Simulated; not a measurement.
Rock-salt HfC, treated with PBE (PAW).

A relaxed, unreconstructed slab of the (110) face has 16 atoms, two equal faces of 15.298 Å² each and an energy of -127786.3390 eV. A bulk cell of 4 atoms with the same orientation and in-plane k mesh has -31948.2905 eV. Energies are extrapolated to zero smearing.

Run with plane-wave cutoff 500 eV, 10×14×1 k mesh (along the axes of the cell as run), Fermi–Dirac smearing 0.05 eV, scalar-relativistic PAW data made under PBE.

Worked out: γ = (E_slab − N E_bulk per atom)/2A = [-127786.3390 − 16 × (-31948.2905/4)]/(2 × 15.298) = 0.2230 eV/Å². With 16.022 J/m² per eV/Å² this is 3.57 J/m², or 3.41 eV per surface cell and face.

The program is a first-principles code.
